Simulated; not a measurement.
A nudged elastic band was laid between two geometries of H₆OSi₂ (9 atoms, charge 0, multiplicity 1).

These are results of RKS r2SCANh-D4/cc-pVDZ, not measurements.

| Quantity | Value |
| --- | --- |
| movable images | 5 |
| climbing image | yes |
| spring | 5.0 eV/Å² |
| optimiser | quadratic models (default) |
| start path | through a guess of the saddle point |
| force threshold | 0.05 eV/Å |
| iteration limit | 60 |
| end points | relaxed |

Initial state:

```xyz
9
Properties=species:S:1:pos:R:3
Si 0.193 -0.067 0.350
H 0.360 -0.349 1.816
O 1.683 0.194 -0.409
H 2.258 -0.580 -0.443
H -0.547 1.218 0.188
Si -0.983 -1.849 -0.638
H -2.284 -2.084 0.066
H -1.259 -1.573 -2.083
H -0.173 -3.109 -0.552
```

Final state:

```xyz
9
Properties=species:S:1:pos:R:3
Si -0.565 0.560 0.290
H 1.341 -0.593 1.612
O 1.339 -0.221 0.718
H 1.504 -0.975 0.123
H 0.010 1.002 -1.060
Si -1.065 -1.587 -0.673
H -1.695 -2.586 0.258
H -1.889 -1.576 -1.926
H 0.268 -2.225 -1.045
```

**Question.** What changes between the two ends?

**Answer.** Bonds broken: Si1–H2. Bonds formed: H2–O3.

**Question.** Give the energies along the band, and the barrier.

**Answer.** It converged. The highest image is number 4 of 0 to 6, 3.04 eV above the first end and 0.99 eV above the last; the last end lies 2.05 eV above the first. Neighbouring images differ by up to 1.4 eV, so the band resolves the path poorly. A vibrational analysis at the climbing image gives one clearly imaginary mode, 1401i cm⁻¹: a first-order saddle point. The orbitals stay closed-shell, which can raise the energy where a bond breaks towards radicals; this wasn't checked here.

```csv
image,path coordinate (Å),energy (eV),Si1–H2 (Å),H2–O3 (Å)
0,0.00,0.00,1.50,2.65
1,0.44,0.05,1.50,2.57
2,0.88,0.48,1.49,2.26
3,1.32,1.90,1.49,1.79
4,1.76,3.04,1.61,1.31
5,3.32,2.10,2.55,0.97
6,4.89,2.05,2.59,0.97
```

**Question.** What is the geometry of the highest image?

**Answer.** 
```xyz
9
Properties=species:S:1:pos:R:3
Si -0.202 -0.157 0.693
H 1.287 -0.073 1.311
O 1.630 0.182 0.075
H 2.026 -0.659 -0.208
H -0.878 1.105 0.228
Si -1.019 -1.853 -0.725
H -2.407 -2.229 -0.309
H -1.039 -1.447 -2.169
H -0.150 -3.069 -0.600
```

Time of the run: 2.8 min on 2 threads of Intel(R) Xeon(R) 6975P-C (Granite Rapids) (shared host), peak memory 0.2 GiB.
